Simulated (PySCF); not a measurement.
A side-by-side comparison of computed properties.

First species: C4H7NO.
SMILES: `[H]/N=C(/C)C(C)=O`

Second species: divinylacetylene, C6H6.
Bonds: C1–C2 (double), C2–C3, C3–C4 (triple), C4–C5, C5–C6 (double). Hydrogens: H7, H8 on C1; H9 on C2; H10 on C5; H11, H12 on C6.

Levels: PBE0/def2-SVPD for dipole moment, HOMO energy, LUMO energy, HOMO–LUMO gap, static isotropic polarisability and electronic spatial extent ⟨r²⟩ about the centre of nuclear charge; TDDFT PBE0/def2-SVPD for lowest singlet excitation; TDA PBE0/def2-SVPD for lowest triplet excitation (Tamm–Dancoff); GFN2-xTB for rotational constant A and rotational constant C. Geometries: GFN2-xTB. All species are isolated and taken at one optimised geometry, non-relativistic unless stated. Electronic properties by PySCF.

The conformers computed, where there is a choice (atom-mapped SMILES and torsion angles):
- `[H]/[N:3]=[C:2](/[CH3:1])[C:4]([CH3:5])=[O:6]`: C1–C2–C4–C5 0°

Values for the first species:

| Quantity | Value |
| --- | --- |
| Dipole moment | 3.42 D |
| HOMO energy | -7.49 eV |
| LUMO energy | -2.12 eV |
| HOMO–LUMO gap | 5.37 eV |
| Lowest singlet excitation | 3.46 eV |
| Lowest triplet excitation (Tamm–Dancoff) | 2.86 eV |
| Static isotropic polarisability | 58.1 au |
| Electronic spatial extent ⟨r²⟩ about the centre of nuclear charge | 589 bohr² |
| Rotational constant A | 5.114 GHz |
| Rotational constant C | 2.120 GHz |

(1) Estimate the same properties for the second species, and the change in each.

Answers

(1) 
| property | first | second | second less first |
| --- | --- | --- | --- |
| dipole moment | 3.42 D | 0.10 D | -3.32 D |
| HOMO energy | -7.49 eV | -6.83 eV | +0.66 eV |
| LUMO energy | -2.12 eV | -1.09 eV | +1.03 eV |
| HOMO–LUMO gap | 5.37 eV | 5.74 eV | +0.37 eV |
| lowest singlet excitation | 3.46 eV | 4.65 eV | +1.19 eV |
| lowest triplet excitation (Tamm–Dancoff) | 2.86 eV | 3.23 eV | +0.37 eV |
| static isotropic polarisability | 58.1 au | 80.8 au | +22.7 au |
| electronic spatial extent ⟨r²⟩ about the centre of nuclear charge | 589 bohr² | 864 bohr² | +275 bohr² |
| rotational constant A | 5.114 GHz | 21.952 GHz | +16.838 GHz |
| rotational constant C | 2.120 GHz | 1.372 GHz | -0.748 GHz |

On the first: The polarisability is 8.61 Å³ as a volume (1 au = 0.148185 Å³), or 1.26 au for each of the 46 electrons. S1 lies 1.91 eV below the HOMO–LUMO gap; its leading configuration is HOMO→LUMO, weight 0.95.

On the second: No computed singlet falls in the visible range (750 to 380 nm, 1.65 to 3.26 eV); S1 lies 1.39 eV above its blue end. S1 lies 1.09 eV below the HOMO–LUMO gap; its leading configuration is HOMO−1→LUMO, weight 0.66.

Cost: of two timed runs behind this (TDDFT PBE0/def2-SVPD; inputs of 12 to 13 atoms), the shorter took 14 s of wall time and the longer 21 s, on one thread of Intel Xeon Platinum 8488C. The hosts were shared with other jobs, which can slow a run.
